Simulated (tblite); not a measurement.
# C4H5S (SMILES CC#C[CH]S), run twice

Aim: the energy of C4H5S at GFN1-xTB (ALPB benzaldehyde).

The calculation is run with tblite 0.8.0.

9 further runs of the same task are left out: 1 that didn't finish, 8 set aside as unsound or not needed.

## (1) Starting point

C4H5S has 10 atoms, charge 0, and is taken as a doublet. SMILES: `CC#C[CH]S`. Geometry: relaxed at GFN2-xTB. This is one conformer, not always the lowest.

Bond lengths: C1–C2 1.442 Å, C2–C3 1.218 Å, C3–C4 1.360 Å, C4–S5 1.741 Å, C1–H6 1.091 Å, C1–H7 1.091 Å, C1–H8 1.092 Å, C4–H9 1.074 Å, S5–H10 1.334 Å. Some angles: C1–C2–C3 177.7°, C2–C3–C4 177.0°, C3–C4–S5 123.0°, C2–C1–H6 110.1°, C2–C1–H7 110.2°, C2–C1–H8 110.4°, C3–C4–H9 122.7°, S5–C4–H9 114.3°, C4–S5–H10 96.4°, H6–C1–H7 108.9°.

## (2) First attempt

File calc.py:

```python
import json
import numpy as np
from ase import Atoms
from tblite.ase import TBLite
from ase.units import kcal, mol as mol_
from ase.units import Debye

atoms = Atoms(
    symbols=["C", "C", "C", "C", "S", "H", "H", "H", "H", "H"],
    positions=[
        [-1.050390, -1.726980, -0.413310],
        [-0.344970, -0.561300, 0.058530],
        [0.237910, 0.411400, 0.501770],
        [0.904390, 1.516620, 0.930710],
        [1.643090, 2.659600, -0.155000],
        [-0.760940, -1.948760, -1.441080],
        [-0.816670, -2.589090, 0.213460],
        [-2.129160, -1.558350, -0.382730],
        [1.017010, 1.759670, 1.971210],
        [1.625922, 2.628480, -0.211429],
    ],
)
start = atoms.get_positions()

atoms.calc = TBLite(
    method="GFN1-xTB",
    charge=0,
    multiplicity=2,
    max_iterations=50,
    solvation=("alpb", "benzaldehyde"),
    verbosity=0,
)
print(f"E: {atoms.get_potential_energy() / (kcal / mol_):.6f} kcal/mol")
print(f"Dipole: {np.linalg.norm(atoms.get_dipole_moment()) / Debye:.4f} D")
print("Charges:", np.round(atoms.get_charges(), 4))
json.dump(dict(energy=atoms.get_potential_energy(), forces=atoms.get_forces().tolist(), dipole=atoms.get_dipole_moment().tolist(), charges=atoms.get_charges().tolist(),
               symbols=atoms.get_chemical_symbols(), start=start.tolist(), final=atoms.positions.tolist()), open("results.json", "w"))
```

On the command line:

```console
$ python calc.py
```

What it wrote:

```text
E: 68796.038709 kcal/mol
Dipole: 2.4183 D
Charges: [-0.0606 -0.025  -0.0683  0.0597 -0.6779  0.057   0.0581  0.0592  0.048
  0.5499]
```

Run time: 0.2 s. Hardware: 1 thread of Arm Neoverse V1, shared host.

## (3) Diagnosis

It ran to the end. The result can't be trusted all the same.

Cause: two atoms lie on top of or far too near each other. As the program read them, the closest atoms are 0.07 Å apart, against 1.07 Å in the sound input.

## (4) Try two

File molecule.sdf:

```

     RDKit          3D

 10  9  0  0  0  0  0  0  0  0999 V2000
   -1.0504   -1.7270   -0.4133 C   0  0  0  0  0  0  0  0  0  0  0  0
   -0.3450   -0.5613    0.0585 C   0  0  0  0  0  2  0  0  0  0  0  0
    0.2379    0.4114    0.5018 C   0  0  0  0  0  2  0  0  0  0  0  0
    0.9044    1.5166    0.9307 C   0  0  0  0  0  3  0  0  0  0  0  0
    1.6431    2.6596   -0.1550 S   0  0  0  0  0  0  0  0  0  0  0  0
   -0.7609   -1.9488   -1.4411 H   0  0  0  0  0  0  0  0  0  0  0  0
   -0.8167   -2.5891    0.2135 H   0  0  0  0  0  0  0  0  0  0  0  0
   -2.1292   -1.5583   -0.3827 H   0  0  0  0  0  0  0  0  0  0  0  0
    1.0170    1.7597    1.9712 H   0  0  0  0  0  0  0  0  0  0  0  0
    1.2997    2.0372   -1.2836 H   0  0  0  0  0  0  0  0  0  0  0  0
  2  1  1  0
  3  2  1  0
  4  3  1  0
  5  4  1  0
  6  1  1  0
  7  1  1  0
  8  1  1  0
  9  4  1  0
 10  5  1  0
M  RAD  3   2   3   3   3   4   2
M  END
$$$$
```

File calc.py:

```python
import json
import numpy as np
from ase.io import read
from tblite.ase import TBLite
from ase.units import Hartree
from ase.units import Debye

atoms = read("molecule.sdf")
start = atoms.get_positions()

atoms.calc = TBLite(
    method="GFN1-xTB",
    charge=0,
    multiplicity=2,
    solvation=("alpb", "benzaldehyde"),
    verbosity=0,
)
print(f"Potential energy: {atoms.get_potential_energy() / Hartree:.6f} Eh")
print(f"Dipole: {np.linalg.norm(atoms.get_dipole_moment()) / Debye:.4f} D")
for a, q in zip(atoms, atoms.get_charges()):
    print(f"{a.symbol}{a.index + 1} {q:+.4f}")
json.dump(dict(energy=atoms.get_potential_energy(), forces=atoms.get_forces().tolist(), dipole=atoms.get_dipole_moment().tolist(), charges=atoms.get_charges().tolist(),
               symbols=atoms.get_chemical_symbols(), start=start.tolist(), final=atoms.positions.tolist()), open("results.json", "w"))
```

On the command line:

```console
$ python calc.py
```

What it wrote:

```text
Potential energy: -14.742781 Eh
Dipole: 1.4652 D
C1 -0.0563
C2 -0.0700
C3 -0.0731
C4 -0.0089
S5 -0.1176
H6 +0.0450
H7 +0.0454
H8 +0.0452
H9 +0.0396
H10 +0.1506
```

Wall time 0.66 s (1 thread of Arm Neoverse V1, shared host).

## (5) Results

Level: GFN1-xTB (ALPB benzaldehyde).

| quantity | value |
| --- | --- |
| total energy | -14.74278 Eh |
| dipole moment | 1.47 D |
| largest force on an atom | 0.563 eV/Å |

The first attempt's energy was +3384.450 eV off this one. The largest force is 0.56 eV/Å: the shape isn't a stationary point for this species at this level.
